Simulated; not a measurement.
in.yaml

```yaml
crystal:
  periodic: [false, false, false]
  atoms:
    - {symbol: Si, position_ang: [0.000000, 0.000000, 1.733765]}
    - {symbol: B, position_ang: [0.000000, 0.000000, -0.161383]}
    - {symbol: H, position_ang: [0.000000, 0.000000, -1.572383]}
basis:
  gaussian: {orbitals: 6-31G, fitting: {mean_field: def2-universal-jkfit}}
correlation: {method: fic_nevpt4_sd, electrons: all, active_space: {window: {electrons: 10, orbitals: 5}, states: [{multiplicity: 1, weights: [1, 0.5]}]}}
accuracy: high
scf: {lower_state_search: off}
```

```sh
$ dft run in.yaml --threads 1 --pin off --events-out ev --progress --plain --max-ram 2393MiB
```

Output:

```
these checks for a lower state are left out or cut short: stability, starts, cluster_reference, orbital_swaps, neighbouring_geometries, increment
221 factors; integrals over basis functions are off by at most 8.2e-2 eV
mean field evaluation 1: about -8543.1767 eV, gradient 8.6e0 eV
mean field evaluation 2: about -8543.6567 eV, gradient 3.4e0 eV
mean field evaluation 4: about -8543.7469 eV, gradient 3.9e-1 eV
mean field evaluation 8: about -8543.7490 eV, gradient 9.1e-9 eV
mean field -8543.74895584 eV, -313.9769829661 hartree, gradient 9.1e-9 eV, S^2 0.000000; 0 other end points of the search recorded, 0 dependent functions left out
reference -8543.74895584 eV, -313.9769829661 hartree; 10, 10 occupied and 14, 14 virtual orbitals, 221 factors
Error: 2 states are sought, and the space of determinants holds 1 states of this symmetry and spin
```

The run gave no result to rely on (stopped by an error).

Ran on 1 thread of Arm Neoverse V2, shared host: 0.06 s wall, 0.06 GiB peak host memory.
